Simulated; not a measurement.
Relaxation of C$_{3}$H$_{3}$F$_{2}$N (9 atoms, charge 0, multiplicity 1), to a largest force component of 0.02 eV/Å in at most 50 steps.

Computed with RKS PBE0-D4/STO-3G.

```xyz
9
Properties=species:S:1:pos:R:3:forces:R:3
N -0.108 -1.505 0.915 -3.31 2.92 3.83
C 0.635 -0.480 0.390 5.20 4.69 -8.70
C 0.094 0.546 -0.236 2.24 -6.54 5.37
C -0.297 1.585 -0.839 -4.26 -0.09 -1.83
F 0.367 2.689 -0.996 1.12 5.00 -0.07
F -1.612 1.526 -1.364 0.99 0.71 -1.56
H 0.335 -2.357 1.006 2.21 -5.35 -0.87
H -1.030 -1.519 0.452 -2.18 -0.84 0.70
H 0.186 -1.077 1.817 -2.00 -0.50 3.13
```

Q: Where does it end, and by what steps?

A: The run converged. Limits of this set-up: minimal basis. After 28 steps the energy has fallen by 5.170 eV; H8 moved furthest, 0.95 Å. The start is strongly strained (largest force component 9 eV/Å).

```json
{"step": "0", "energy less start (eV)": "0.0000", "largest force component (eV/Å)": "8.698", "accepted": "yes"}
{"step": "1", "energy less start (eV)": "-2.8234", "largest force component (eV/Å)": "5.263", "accepted": "yes"}
{"step": "2", "energy less start (eV)": "-4.1635", "largest force component (eV/Å)": "2.761", "accepted": "yes"}
{"step": "3", "energy less start (eV)": "-4.8591", "largest force component (eV/Å)": "1.091", "accepted": "yes"}
{"step": "4", "energy less start (eV)": "-5.0797", "largest force component (eV/Å)": "1.031", "accepted": "yes"}
{"step": "5", "energy less start (eV)": "-5.1211", "largest force component (eV/Å)": "0.579", "accepted": "yes"}
{"step": "6", "energy less start (eV)": "-5.1035", "largest force component (eV/Å)": "0.704", "accepted": "no"}
{"step": "7", "energy less start (eV)": "-5.1396", "largest force component (eV/Å)": "0.140", "accepted": "yes"}
{"step": "8", "energy less start (eV)": "-5.1412", "largest force component (eV/Å)": "0.291", "accepted": "yes"}
{"step": "9", "energy less start (eV)": "-5.1176", "largest force component (eV/Å)": "0.470", "accepted": "no"}
{"step": "10", "energy less start (eV)": "-5.1483", "largest force component (eV/Å)": "0.069", "accepted": "yes"}
{"step": "11", "energy less start (eV)": "-5.1495", "largest force component (eV/Å)": "0.096", "accepted": "yes"}
{"step": "12", "energy less start (eV)": "-5.1506", "largest force component (eV/Å)": "0.104", "accepted": "yes"}
{"step": "13", "energy less start (eV)": "-5.1518", "largest force component (eV/Å)": "0.153", "accepted": "yes"}
{"step": "14", "energy less start (eV)": "-5.1565", "largest force component (eV/Å)": "0.188", "accepted": "yes"}
{"step": "15", "energy less start (eV)": "-5.1503", "largest force component (eV/Å)": "0.299", "accepted": "no"}
{"step": "16", "energy less start (eV)": "-5.1604", "largest force component (eV/Å)": "0.052", "accepted": "yes"}
{"step": "17", "energy less start (eV)": "-5.1632", "largest force component (eV/Å)": "0.109", "accepted": "yes"}
{"step": "18", "energy less start (eV)": "-5.1639", "largest force component (eV/Å)": "0.241", "accepted": "yes"}
{"step": "19", "energy less start (eV)": "-5.1657", "largest force component (eV/Å)": "0.141", "accepted": "yes"}
{"step": "20", "energy less start (eV)": "-5.1671", "largest force component (eV/Å)": "0.072", "accepted": "yes"}
{"step": "21", "energy less start (eV)": "-5.1679", "largest force component (eV/Å)": "0.050", "accepted": "yes"}
{"step": "22", "energy less start (eV)": "-5.1689", "largest force component (eV/Å)": "0.075", "accepted": "yes"}
{"step": "23", "energy less start (eV)": "-5.1695", "largest force component (eV/Å)": "0.125", "accepted": "yes"}
{"step": "24", "energy less start (eV)": "-5.1698", "largest force component (eV/Å)": "0.074", "accepted": "yes"}
{"step": "25", "energy less start (eV)": "-5.1703", "largest force component (eV/Å)": "0.030", "accepted": "yes"}
{"step": "26", "energy less start (eV)": "-5.1704", "largest force component (eV/Å)": "0.031", "accepted": "yes"}
{"step": "27", "energy less start (eV)": "-5.1697", "largest force component (eV/Å)": "0.121", "accepted": "no"}
{"step": "28", "energy less start (eV)": "-5.1705", "largest force component (eV/Å)": "0.007", "accepted": "yes"}
```

```xyz
9
Properties=species:S:1:pos:R:3
N -0.032 -1.449 1.083
C 0.921 -0.531 -0.073
C 0.129 0.466 -0.409
C -0.391 1.557 -0.953
F -0.294 2.828 -0.438
F -1.139 1.592 -2.107
H -0.116 -2.439 0.738
H -1.008 -1.116 1.315
H 0.501 -1.500 1.989
```

Time of the run: 57 s on 1 thread of Arm Neoverse V1 (shared host), peak memory 0.12 GiB.
